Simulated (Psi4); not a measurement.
# CH5AlF− (SMILES [CH3][AlH2-][F]): B3LYP/6-31G(d) (Cartesian functions)

What is the energy change on altering one bond length of CH5AlF− at B3LYP/6-31G* (Cartesian functions)? 

Program for the calculation: Psi4 1.11.

5 further runs of the same task are left out: 3 that didn't finish, 2 set aside as unsound or not needed.

### Step 1. The system as given

The species is CH5AlF− (8 atoms), meant as a singlet with charge -1. As SMILES, `[CH3][AlH2-][F]`. Geometry: a GFN2-xTB relaxation, a rough one for these elements and not checked as a minimum.

Bond lengths: C1–Al2 2.053 Å, Al2–F3 1.699 Å, C1–H4 1.100 Å, C1–H5 1.100 Å, C1–H6 1.099 Å, Al2–H7 1.608 Å, Al2–H8 1.608 Å. Some angles: C1–Al2–F3 110.9°, C1–Al2–H7 109.8°, C1–Al2–H8 109.6°, F3–Al2–H7 107.8°, F3–Al2–H8 107.8°, Al2–C1–H4 114.6°, Al2–C1–H5 114.4°, Al2–C1–H6 111.6°, H7–Al2–H8 110.9°, H4–C1–H5 105.2°.

### Step 2. The energy at B3LYP/6-31G(d) (Cartesian functions)

The input, job.json:

```json
{
  "schema_name": "qcschema_input",
  "schema_version": 1,
  "molecule": {
    "schema_name": "qcschema_molecule",
    "schema_version": 2,
    "symbols": ["C", "Al", "F", "H", "H", "H", "H", "H"],
    "geometry": [-1.08668701, 1.63028562, -0.52292501, 0.98273317, -1.50363618, 0.44777061, 2.55137593, -1.02863462, 3.20809356, 0.03227652, 3.36452508, -0.7672666, -2.57598017, 2.13040164, 0.83790456, -2.07297287, 1.36347519, -2.33024018, 3.04669205, -2.08047508, -1.70680064, -0.87743763, -3.87592277, 0.83346371],
    "molecular_charge": -1,
    "molecular_multiplicity": 1,
    "fix_symmetry": "c1"
  },
  "driver": "energy",
  "model": {
    "method": "b3lyp",
    "basis": "6-31G*"
  },
  "keywords": {
    "puream": false,
    "e_convergence": 1e-09,
    "d_convergence": 1e-08,
    "scf_type": "pk",
    "dft_radial_points": 99,
    "dft_spherical_points": 590
  }
}
```

Command:

```sh
$ psi4 --qcschema job.json -n 1 --memory 1600MB
```

stdout:

```text
[...]
  Running in c1 symmetry.
[...]
  Nuclear repulsion =  102.351408190354817
[...]
  Multiplicity = 1
[...]
  Nalpha       = 17
  Nbeta        = 17
[...]
    Number of basis functions: 59
[...]
   @RKS iter   1:  -383.16011575112179   -5.94020e-01   1.40918e-02 ADIIS/DIIS
[...]
   @RKS iter  10:  -383.49846330600280   -6.08225e-12   8.97706e-09 DIIS
[...]
    Orbital Energies [Eh]
    ---------------------
    Doubly Occupied:
       1A    -55.790961     2A    -24.411194     3A     -9.959844
       4A     -3.878915     5A     -2.432886     6A     -2.431673
       7A     -2.431087     8A     -0.885948     9A     -0.477526
      10A     -0.219306    11A     -0.195442    12A     -0.194308
      13A     -0.155922    14A     -0.154912    15A     -0.139654
      16A     -0.059692    17A     -0.056207
[...]
  @RKS Final Energy:  -383.49846330600280
   => Energetics <=
    Nuclear Repulsion Energy =            102.3514081903548174
    One-Electron Energy =                -742.7252713817662197
    Two-Electron Energy =                 286.5357779214318157
    DFT Exchange-Correlation Energy =     -29.6603780360232321
    Empirical Dispersion Energy =           0.0000000000000000
    VV10 Nonlocal Energy =                  0.0000000000000000
    Total Energy =                       -383.4984633060028045
[...]
 Multipole Moments:
 ------------------------------------------------------------------------------------
     Multipole            Electronic (a.u.)      Nuclear  (a.u.)        Total (a.u.)
 ------------------------------------------------------------------------------------
 L = 1.  Multiply by 2.5417464519 to convert [e a0] to [Debye]
 Dipole X            :          4.2248703           -4.3768669           -0.1519966
 Dipole Y            :         -1.8757131            2.6364428            0.7607296
 Dipole Z            :          5.1818557           -4.8795998            0.3022559
 Magnitude           :                                                    0.8325690
[...]
```

The result, in JSON:

```text
{
 "driver": "energy",
 "model": {
  "method": "b3lyp",
  "basis": "6-31G*"
 },
 "success": true,
 "return_result": -383.4984633060028,
 "properties": {
  "calcinfo_nbasis": 59,
  "calcinfo_nmo": 59,
  "calcinfo_nalpha": 17,
  "calcinfo_nbeta": 17,
  "calcinfo_natom": 8,
  "nuclear_repulsion_energy": 102.35140819035482,
  "return_energy": -383.4984633060028,
  "scf_one_electron_energy": -742.7252713817662,
  "scf_two_electron_energy": 286.5357779214318,
  "scf_xc_energy": -29.660378036023232,
  "scf_dipole_moment": [-0.15199662172349093, 0.7607296449506524, 0.3022559465330197],
  "scf_total_energy": -383.4984633060028,
  "scf_iterations": 10
 }
}
```

Wall time 9.9 s (1 thread of Intel Xeon Platinum 8488C (Sapphire Rapids), shared host); peak memory 0.91 GiB.

### Step 3. The distorted shape: energy and forces at B3LYP/6-31G(d) (Cartesian functions)

The input, ch5alf.xyz:

```xyz
8
CH5AlF
C     -0.496781     0.883883    -0.133296
Al     0.598309    -0.774517     0.380374
F      1.428399    -0.523157     1.841074
H      0.095349     1.801603    -0.262596
H     -1.284881     1.148533     0.586824
H     -1.096970     0.721520    -1.233110
H      1.690509    -1.079767    -0.759776
H     -0.386051    -2.029877     0.584474
```

The input, run.py:

```python
import psi4

psi4.set_memory('1600 MB')
psi4.set_num_threads(1)
psi4.set_output_file('run.log', False)

with open('ch5alf.xyz') as f:
    atoms = ''.join(f.readlines()[2:])
m = psi4.geometry('-1 1\n' + atoms + 'symmetry c1')

psi4.set_options({
    'basis': '6-31G*',
    'puream': False,
    'e_convergence': 1e-09,
    'd_convergence': 1e-08,
    'scf_type': 'pk',
    'dft_radial_points': 99,
    'dft_spherical_points': 590,
})

e_tot, wfn = psi4.gradient('b3lyp', return_wfn=True)
print('gradient / Eh bohr^-1')
print(e_tot.np.round(6))
print(f'energy = {wfn.energy():.10f} Eh')
```

Command:

```sh
$ python run.py
```

run.log:

```text
[...]
  Running in c1 symmetry.
[...]
  Nuclear repulsion =  101.773902010987612
[...]
  Multiplicity = 1
[...]
  Nalpha       = 17
  Nbeta        = 17
[...]
    Number of basis functions: 59
[...]
   @RKS iter   1:  -383.15067341256429   -6.37454e-01   1.39310e-02 ADIIS/DIIS
[...]
   @RKS iter  10:  -383.48787729985969   -1.01750e-11   9.89845e-09 DIIS
[...]
    Orbital Energies [Eh]
    ---------------------
    Doubly Occupied:
       1A    -55.792972     2A    -24.413501     3A     -9.978076
       4A     -3.880830     5A     -2.434781     6A     -2.433552
       7A     -2.433071     8A     -0.888161     9A     -0.467662
      10A     -0.221120    11A     -0.198317    12A     -0.180128
      13A     -0.158045    14A     -0.156657    15A     -0.138995
      16A     -0.060467    17A     -0.059313
[...]
  @RKS Final Energy:  -383.48787729985969
   => Energetics <=
    Nuclear Repulsion Energy =            101.7739020109876122
    One-Electron Energy =                -741.5367930054155750
    Two-Electron Energy =                 285.8947967775271195
    DFT Exchange-Correlation Energy =     -29.6197830829588362
    Empirical Dispersion Energy =           0.0000000000000000
    VV10 Nonlocal Energy =                  0.0000000000000000
    Total Energy =                       -383.4878772998596901
[...]
 Multipole Moments:
 ------------------------------------------------------------------------------------
     Multipole            Electronic (a.u.)      Nuclear  (a.u.)        Total (a.u.)
 ------------------------------------------------------------------------------------
 L = 1.  Multiply by 2.5417464519 to convert [e a0] to [Debye]
 Dipole X            :          4.3482447           -4.4467162           -0.0984715
 Dipole Y            :         -1.8458871            2.6175475            0.7716604
 Dipole Z            :          5.4052334           -5.0075950            0.3976384
 Magnitude           :                                                    0.8736548
[...]
  -Total Gradient:
     Atom            X                  Y                   Z
    ------   -----------------  -----------------  -----------------
       1        0.024180509573     0.010188871449     0.046933518404
       2        0.006532790260    -0.009812684404     0.003121256495
       3       -0.003854129982    -0.003332824760    -0.008306439969
       4       -0.001392377108    -0.000289909890     0.002791363903
       5        0.002581864306     0.001558879659     0.000307608965
       6       -0.028848430927    -0.007672172585    -0.052782420656
       7       -0.005997050545     0.001757405917     0.008039255274
       8        0.006750921419     0.007612249667    -0.000165740762
[...]
```

Standard output:

```text
gradient / Eh bohr^-1
[[ 0.024181  0.010189  0.046934]
 [ 0.006533 -0.009813  0.003121]
 [-0.003854 -0.003333 -0.008306]
 [-0.001392 -0.00029   0.002791]
 [ 0.002582  0.001559  0.000308]
 [-0.028848 -0.007672 -0.052782]
 [-0.005997  0.001757  0.008039]
 [ 0.006751  0.007612 -0.000166]]
energy = -383.4878772999 Eh
```

Wall time 12 s (1 thread of Intel Xeon Platinum 8488C (Sapphire Rapids), shared host); peak memory 0.91 GiB.

### Step 4. What came out

Level: B3LYP/6-31G* (Cartesian functions).

```
                                                              quantity          value
                                             first shape: total energy  -383.49846 Eh
                                              first shape: HOMO energy       -1.53 eV
                                              first shape: LUMO energy        6.05 eV
    first shape: HOMO–LUMO gap (to an unbound level, set by the basis)        7.58 eV
                                         distorted shape: total energy  -383.48788 Eh
                                          distorted shape: HOMO energy       -1.61 eV
                                          distorted shape: LUMO energy        6.09 eV
distorted shape: HOMO–LUMO gap (to an unbound level, set by the basis)        7.71 eV
                             distorted shape: largest force on an atom     3.118 eV/Å
     energy change with the C1–H6 bond stretched from 1.099 to 1.263 Å       0.288 eV
```

**Reading.** With the C1–H6 bond stretched from 1.099 to 1.263 Å the energy rises by 0.29 eV (27.8 kJ/mol). The first shape isn't relaxed at this level, so the change isn't measured from a minimum.
